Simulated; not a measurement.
## Nudged elastic band run: AlClFH₂

The input (input.yaml):

```yaml
crystal:
  periodic: [false, false, false]
  atoms:
    - { symbol: Al, position_ang: [-0.083115, 0.223075, 0.687603] }
    - { symbol: Cl, position_ang: [0.424523, -1.541308, 2.200145] }
    - { symbol: H, position_ang: [1.206412, 0.538881, -0.174036] }
    - { symbol: H, position_ang: [-1.557251, 0.022501, 0.14696] }
    - { symbol: F, position_ang: [0.009431, 0.756851, 2.339329] }
magnetization:
  spin_polarized: true
  initial_magnetization: 1
basis:
  gaussian: { orbitals: "6-31G*" }
hamiltonian:
  xc: pbe0
  dispersion: d4
neb:
  order_check: false
  images: 7
  f_tol: 0.03
  max_iterations: 60
  final_atoms:
    - { symbol: Al, position_ang: [-0.12655552, 0.01135013, -0.02851217] }
    - { symbol: Cl, position_ang: [0.12176828, -0.01092079, 2.06809375] }
    - { symbol: H, position_ang: [1.17080254, 0.27678772, -0.89205717] }
    - { symbol: H, position_ang: [-1.59038611, -0.23915737, -0.57050018] }
    - { symbol: F, position_ang: [0.42437082, -0.0380597, 4.62297677] }
  initial_path:
    images:
      - { positions_ang: [[-0.083115, 0.223075, 0.687603], [0.424523, -1.541308, 2.200145], [1.206412, 0.538881, -0.174036], [-1.557251, 0.022501, 0.14696], [0.009431, 0.756851, 2.339329]] }
      - { positions_ang: [[-0.097058, 0.193274, 0.51934303], [0.36646852, -1.19193635, 2.26506779], [1.17389138, 0.51124958, -0.3575862], [-1.55854676, 0.00067406, -0.03997814], [0.11524486, 0.48673871, 2.81315453]] }
      - { positions_ang: [[-0.111001, 0.16347301, 0.35108306], [0.30841404, -0.8425647, 2.32999058], [1.14137077, 0.48361815, -0.54113641], [-1.55984252, -0.02115288, -0.22691629], [0.22105872, 0.21662643, 3.28698006]] }
      - { positions_ang: [[-0.124944, 0.13367201, 0.18282309], [0.25035956, -0.49319305, 2.39491337], [1.10885015, 0.45598673, -0.72468661], [-1.56113828, -0.04297982, -0.41385443], [0.32687257, -0.05348586, 3.76080559]] }
      - { positions_ang: [[-0.138887, 0.10387101, 0.01456312], [0.19230508, -0.1438214, 2.45983616], [1.07632953, 0.4283553, -0.90823682], [-1.56243404, -0.06480676, -0.60079258], [0.43268643, -0.32359815, 4.23463112]] }
      - { positions_ang: [[-0.13580413, 0.08074079, 0.0037943], [0.17467088, -0.11059625, 2.36190056], [1.09994778, 0.39046341, -0.9041919], [-1.56942206, -0.10839441, -0.59321948], [0.43060753, -0.25221354, 4.33171753]] }
      - { positions_ang: [[-0.13272126, 0.05761057, -0.00697453], [0.15703668, -0.07737109, 2.26396495], [1.12356604, 0.35257151, -0.90014699], [-1.57641008, -0.15198207, -0.58564638], [0.42852862, -0.18082892, 4.42880394]] }
      - { positions_ang: [[-0.12963839, 0.03448035, -0.01774335], [0.13940248, -0.04414594, 2.16602935], [1.14718429, 0.31467962, -0.89610208], [-1.5833981, -0.19556972, -0.57807328], [0.42644972, -0.10944431, 4.52589036]] }
      - { positions_ang: [[-0.12655552, 0.01135013, -0.02851217], [0.12176828, -0.01092079, 2.06809375], [1.17080254, 0.27678772, -0.89205717], [-1.59038611, -0.23915737, -0.57050018], [0.42437082, -0.0380597, 4.62297677]] }
```

Launched with:

```bash
$ dft run input.yaml --threads 2 --pin off --max-ram 3072MiB --backend cpu --events-out ev --progress --plain --runs-dir out
```

Output, in part (warnings, iteration lines, the closing report on the highest movable image, with atoms numbered from 0):

```
NEB end point (image 0): max|allowed force component| = 1.241e-2 eV/Å (the criterion of neb.relax_end_points is 1.000e-2)
NEB end point (image 8): max|allowed force component| = 8.305e-3 eV/Å (the criterion of neb.relax_end_points is 1.000e-2)
NEB iter   1: max|band force component| = 1.491e1 eV/Å  barrier→ = 5.5378 eV  barrier← = 3.5641 eV  Δτ_max = 0.2000 Å  (608 SCF iters)
NEB iter   2: max|band force component| = 8.162e0 eV/Å  barrier→ = 4.3756 eV  barrier← = 2.4019 eV  Δτ_max = 0.2000 Å  (316 SCF iters)
NEB iter   3: max|band force component| = 4.240e0 eV/Å  barrier→ = 3.1654 eV  barrier← = 1.1917 eV  Δτ_max = 0.2000 Å  (301 SCF iters)
NEB iter   4: max|band force component| = 2.856e0 eV/Å  barrier→ = 2.5210 eV  barrier← = 0.5473 eV  Δτ_max = 0.1928 Å  (377 SCF iters)
NEB iter   5: max|band force component| = 1.509e0 eV/Å  barrier→ = 2.1501 eV  barrier← = 0.1764 eV  Δτ_max = 0.1995 Å  (308 SCF iters)
NEB iter   6: max|band force component| = 1.136e0 eV/Å  barrier→ = 1.9737 eV  barrier← = 0.0000 eV  Δτ_max = 0.1940 Å  (316 SCF iters)
NEB iter   7: max|band force component| = 5.354e-1 eV/Å  barrier→ = 1.9737 eV  barrier← = 0.0000 eV  Δτ_max = 0.2000 Å  (358 SCF iters)
NEB iter   8: max|band force component| = 4.446e-1 eV/Å  barrier→ = 1.9508 eV  barrier← = -0.0228 eV  CI = image 7  Δτ_max = 0.1639 Å  (307 SCF iters)
NEB iter   9: max|band force component| = 1.844e-1 eV/Å  barrier→ = 1.9640 eV  barrier← = -0.0097 eV  CI = image 7  Δτ_max = 0.1570 Å  (335 SCF iters)
NEB iter  10: max|band force component| = 8.468e-2 eV/Å  barrier→ = 1.9682 eV  barrier← = -0.0055 eV  CI = image 7  Δτ_max = 0.0608 Å  (325 SCF iters)
NEB iter  11: max|band force component| = 7.659e-2 eV/Å  barrier→ = 1.9720 eV  barrier← = -0.0017 eV  CI = image 7  Δτ_max = 0.2000 Å  (351 SCF iters)
NEB iter  12: max|band force component| = 1.724e-1 eV/Å  barrier→ = 1.9731 eV  barrier← = -0.0006 eV  CI = image 7  Δτ_max = 0.0998 Å  (393 SCF iters)
NEB iter  13: max|band force component| = 2.137e-1 eV/Å  barrier→ = 1.9735 eV  barrier← = -0.0002 eV  CI = image 7  Δτ_max = 0.0502 Å  (374 SCF iters)
NEB iter  14: max|band force component| = 1.307e-1 eV/Å  barrier→ = 1.9736 eV  barrier← = -0.0001 eV  CI = image 7  Δτ_max = 0.0503 Å  (366 SCF iters)
NEB iter  15: max|band force component| = 7.047e-2 eV/Å  barrier→ = 1.9737 eV  barrier← = -0.0000 eV  CI = image 7  Δτ_max = 0.1011 Å  (331 SCF iters)
NEB iter  16: max|band force component| = 1.270e-1 eV/Å  barrier→ = 1.9737 eV  barrier← = -0.0000 eV  CI = image 7  Δτ_max = 0.0503 Å  (324 SCF iters)
NEB iter  17: max|band force component| = 1.174e-1 eV/Å  barrier→ = 1.9737 eV  barrier← = -0.0000 eV  CI = image 7  Δτ_max = 0.0502 Å  (325 SCF iters)
NEB iter  18: max|band force component| = 9.203e-2 eV/Å  barrier→ = 1.9737 eV  barrier← = -0.0000 eV  CI = image 7  Δτ_max = 0.1006 Å  (317 SCF iters)
NEB iter  19: max|band force component| = 1.133e-1 eV/Å  barrier→ = 1.9737 eV  barrier← = -0.0000 eV  CI = image 7  Δτ_max = 0.0502 Å  (299 SCF iters)
NEB iter  20: max|band force component| = 1.456e-1 eV/Å  barrier→ = 1.9737 eV  barrier← = -0.0000 eV  CI = image 7  Δτ_max = 0.0250 Å  (341 SCF iters)
NEB iter  21: max|band force component| = 1.015e-1 eV/Å  barrier→ = 1.9737 eV  barrier← = -0.0000 eV  CI = image 7  Δτ_max = 0.0250 Å  (320 SCF iters)
NEB iter  22: max|band force component| = 6.647e-2 eV/Å  barrier→ = 1.9737 eV  barrier← = -0.0000 eV  CI = image 7  Δτ_max = 0.0250 Å  (314 SCF iters)
NEB iter  23: max|band force component| = 6.428e-2 eV/Å  barrier→ = 1.9737 eV  barrier← = -0.0000 eV  CI = image 7  Δτ_max = 0.0250 Å  (276 SCF iters)
NEB iter  24: max|band force component| = 6.401e-2 eV/Å  barrier→ = 1.9737 eV  barrier← = -0.0000 eV  CI = image 7  Δτ_max = 0.0250 Å  (272 SCF iters)
NEB iter  25: max|band force component| = 6.170e-2 eV/Å  barrier→ = 1.9737 eV  barrier← = -0.0000 eV  CI = image 7  Δτ_max = 0.0250 Å  (277 SCF iters)
NEB iter  26: max|band force component| = 5.752e-2 eV/Å  barrier→ = 1.9737 eV  barrier← = -0.0000 eV  CI = image 7  Δτ_max = 0.0501 Å  (278 SCF iters)
NEB iter  27: max|band force component| = 5.384e-2 eV/Å  barrier→ = 1.9737 eV  barrier← = -0.0000 eV  CI = image 7  Δτ_max = 0.0501 Å  (341 SCF iters)
NEB iter  28: max|band force component| = 5.386e-2 eV/Å  barrier→ = 1.9737 eV  barrier← = -0.0000 eV  CI = image 7  Δτ_max = 0.0501 Å  (339 SCF iters)
NEB iter  29: max|band force component| = 6.789e-2 eV/Å  barrier→ = 1.9737 eV  barrier← = -0.0000 eV  CI = image 7  Δτ_max = 0.0251 Å  (365 SCF iters)
NEB iter  30: max|band force component| = 4.565e-2 eV/Å  barrier→ = 1.9737 eV  barrier← = -0.0000 eV  CI = image 7  Δτ_max = 0.0250 Å  (270 SCF iters)
NEB iter  31: max|band force component| = 4.642e-2 eV/Å  barrier→ = 1.9737 eV  barrier← = -0.0000 eV  CI = image 7  Δτ_max = 0.0502 Å  (287 SCF iters)
NEB iter  32: max|band force component| = 4.370e-2 eV/Å  barrier→ = 1.9737 eV  barrier← = -0.0000 eV  CI = image 7  Δτ_max = 0.1007 Å  (319 SCF iters)
NEB iter  33: max|band force component| = 3.733e-2 eV/Å  barrier→ = 1.9737 eV  barrier← = -0.0000 eV  CI = image 7  Δτ_max = 0.1015 Å  (294 SCF iters)
NEB iter  34: max|band force component| = 3.862e-2 eV/Å  barrier→ = 1.9737 eV  barrier← = -0.0000 eV  CI = image 7  Δτ_max = 0.0504 Å  (292 SCF iters)
NEB iter  35: max|band force component| = 3.377e-2 eV/Å  barrier→ = 1.9737 eV  barrier← = -0.0000 eV  CI = image 7  Δτ_max = 0.0503 Å  (279 SCF iters)
NEB iter  36: max|band force component| = 4.195e-2 eV/Å  barrier→ = 1.9737 eV  barrier← = -0.0000 eV  CI = image 7  Δτ_max = 0.0250 Å  (309 SCF iters)
NEB iter  37: max|band force component| = 4.104e-2 eV/Å  barrier→ = 1.9737 eV  barrier← = -0.0000 eV  CI = image 7  Δτ_max = 0.0125 Å  (342 SCF iters)
NEB iter  38: max|band force component| = 3.130e-2 eV/Å  barrier→ = 1.9737 eV  barrier← = -0.0000 eV  CI = image 7  Δτ_max = 0.0251 Å  (290 SCF iters)
NEB iter  39: max|band force component| = 2.723e-2 eV/Å  barrier→ = 1.9737 eV  barrier← = -0.0000 eV  CI = image 7  Δτ_max = 0.0000 Å  (783 SCF iters)
Total energy: -21856.30386677 eV, -803.2043523688 hartree
Atom 0 at    -0.130861     0.032505    -0.027834 Å, force    -0.000087     0.000104    -0.002509 eV/Å
Atom 1 at     0.125774    -0.031562     2.067001 Å, force     0.000747    -0.000392     0.007242 eV/Å
Atom 2 at     1.168571     0.283626    -0.892748 Å, force     0.000757     0.000313    -0.003262 eV/Å
Atom 3 at    -1.602265    -0.175710    -0.567542 Å, force    -0.001573    -0.000082    -0.002806 eV/Å
Atom 4 at     0.438781    -0.108859     4.621123 Å, force     0.000157     0.000058     0.001333 eV/Å
Dipole moment:    -0.061338     0.015284    -0.500335 e Å
```

The forces met the threshold. The highest image is an end point: on this band no image between the ends rises above it.

Final band (atoms are numbered from 1 in the order of the input):

```
image  path coordinate (Å)  energy (kJ/mol)  Al1–F5 (Å)
    0                 0.00              0.0        1.74
    1                 0.71             23.2        1.75
    2                 1.42             90.7        1.94
    3                 2.13            162.9        2.73
    4                 2.83            169.7        3.37
    5                 3.54            176.7        3.93
    6                 4.24            185.3        4.40
    7                 4.95            190.4        4.69
    8                 4.95            190.4        4.68
```

The run took 4.5 min on 2 threads of Intel(R) Xeon(R) 6975P-C (Granite Rapids), on a shared host, peak memory 0.17 GiB.
